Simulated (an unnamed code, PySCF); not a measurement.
Pair of molecules: CH4O (SMILES CO) (first 6 atoms) with CH4O (SMILES CO); geometry from B3LYP-D3(BJ)/def2-TZVP.
(charge 0, multiplicity 1):
```xyz
12

C      0.6797     0.1544    -0.0606
O     -0.5137     0.2117     0.7240
H      1.0178    -0.8747    -0.2069
H      1.4433     0.6947     0.4946
H      0.5400     0.6363    -1.0319
H     -1.2129    -0.2705     0.2708
C      0.4891     0.1779     4.1591
O      0.3879    -0.8580     3.2013
H      1.0877     1.0234     3.7975
H      0.9830    -0.2352     5.0391
H     -0.4929     0.5586     4.4653
H     -0.0373    -0.5000     2.4055
```

Monomers are frozen at their geometry in the pair; levels with a basis set take the counterpoise correction.

Cores are frozen in the correlated methods. Rows in 6-31G* carry no dispersion term and start afresh at each structure (6-31G* with six Cartesian d functions). MP2/6-31G* freezes PySCF's default core.

Programs: unnamed code; PySCF for 6-31G* rows, the dispersion terms.

```tsv
level	interaction energy (meV)
HF/aug-cc-pVTZ	-145.6
revPBE-D3(BJ)/def2-TZVPPD	-223.8
B3LYP/6-31G*	-230.3
PBE0-D3(BJ)/def2-TZVPPD	-260.9
BHLYP/def2-TZVPPD	-221.0
CAM-B3LYP/def2-TZVPPD	-236.1
MP2/6-31G*	-227.7
SCS-MP2/aug-cc-pVDZ	-194.6
CCSD/aug-cc-pVDZ	___
```

Q: Complete the blanks.

A: 
- CCSD/aug-cc-pVDZ, interaction energy (meV): -206.4
